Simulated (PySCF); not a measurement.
C4H2Cl2.
SMILES: `C=C1C(Cl)=C1Cl`

The calculation used MP2 and CCSD/aug-cc-pVDZ in PySCF, restricted Hartree–Fock reference, 14 core orbitals frozen, non-relativistic, gas phase, PBE0-D3(BJ)/def2-SVP geometry.

E(HF) = -1071.52406 Eh.

Q: How large is the problem?

A: 164 basis functions and 60 electrons; 14 orbitals frozen, which leaves o = 16 correlated occupied and v = 134 virtual orbitals. That is o·v = 2144 singles and o·v(o·v + 1)/2 = 2299440 distinct closed-shell doubles amplitudes before symmetry; the costliest CCSD step grows as o²v⁴ = 8.3 × 10^10.

Q: What are the MP2 and CCSD correlation energies?

A: MP2 -0.8210 Eh and CCSD -0.8582 Eh, which gives totals of -1072.34508 and -1072.38224 Eh. That is 0.730 eV for each correlated electron at CCSD (2253 kJ/mol in all, 0.080 % of the total energy); MP2 gives 95.7 % of the CCSD value.

Q: What is the T1 diagnostic?

A: 0.0125, below the customary warning level of 0.02. It is the norm of the spatial-orbital singles amplitudes over the root of the number of correlated electrons, so the norm is 0.071.

Q: How does correlation change the dipole moment?

A: HF gives 1.00 D and CCSD (unrelaxed density) 0.74 D, a change of -0.26 D.

Connected triples and the basis-set limit are missing.

The job also held the EOM ionisation roots. On an Arm Neoverse V1 with one thread, no GPU, shared host, this took 6.5 min and 2.9 GiB of memory at its peak.
